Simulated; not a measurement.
A nudged elastic band was laid between two geometries of AlCl$_{2}$H (4 atoms, charge 0, multiplicity 1).

Theory: RKS PBE0-D4/def2-SVP.

```yaml
movable_images: 7
climbing_image: yes
spring: 5.0 eV/Å²
optimiser: quadratic models (default)
start_path: through a guess of the saddle point
force_threshold: 0.03 eV/Å
iteration_limit: 60
end_points: relaxed
```

First end point:

```xyz
4
Properties=species:S:1:pos:R:3
Al 0.457 0.000 0.106
Cl 0.728 0.000 2.181
H 1.684 0.000 -0.871
Cl -1.502 0.000 -0.627
```

Last end point:

```xyz
4
Properties=species:S:1:pos:R:3
Al -0.315 0.000 -1.308
Cl 1.344 0.000 1.436
H 2.477 0.000 0.824
Cl -2.140 0.000 -0.163
```

Problem. What changes between the two ends?

Solution. Bonds broken: Al1–Cl2, Al1–H3. Bonds formed: Cl2–H3. AlCl2H becomes AlCl + ClH.

Problem. Give the energies along the band, and the barrier.

Solution. It converged. The highest image is number 4 of 0 to 8, 285.5 kJ/mol above the first end and 74.7 kJ/mol above the last; the last end lies 210.8 kJ/mol above the first. Neighbouring images differ by up to 1.2 eV, so the band resolves the path poorly. A vibrational analysis at the climbing image gives one clearly imaginary mode, 1032i cm⁻¹: a first-order saddle point. The orbitals stay closed-shell, which can raise the energy where a bond breaks towards radicals; this wasn't checked here.

| image | path coordinate (Å) | energy (kJ/mol) | Al1–Cl2 (Å) | Al1–H3 (Å) | Cl2–H3 (Å) |
| --- | --- | --- | --- | --- | --- |
| 0 | 0.00 | 0.0 | 2.09 | 1.57 | 3.20 |
| 1 | 0.39 | 23.3 | 2.08 | 1.56 | 2.82 |
| 2 | 0.77 | 98.0 | 2.12 | 1.55 | 2.41 |
| 3 | 1.16 | 217.2 | 2.26 | 1.58 | 2.01 |
| 4 | 1.55 | 285.5 | 2.48 | 1.71 | 1.64 |
| 5 | 1.94 | 242.7 | 2.78 | 2.06 | 1.35 |
| 6 | 2.33 | 218.9 | 3.15 | 2.57 | 1.30 |
| 7 | 2.73 | 212.9 | 3.23 | 3.06 | 1.29 |
| 8 | 3.12 | 210.8 | 3.21 | 3.51 | 1.29 |

Problem. What is the geometry of the highest image?

Solution. 
```xyz
4
Properties=species:S:1:pos:R:3
Al 0.287 0.000 -0.604
Cl 1.120 0.000 1.730
H 1.782 0.000 0.231
Cl -1.822 0.000 -0.568
```

The band took 11 iterations and about 100 core-seconds.

The run took 98 s on 1 thread of Arm Neoverse V2 (shared host), peak memory 0.12 GiB.
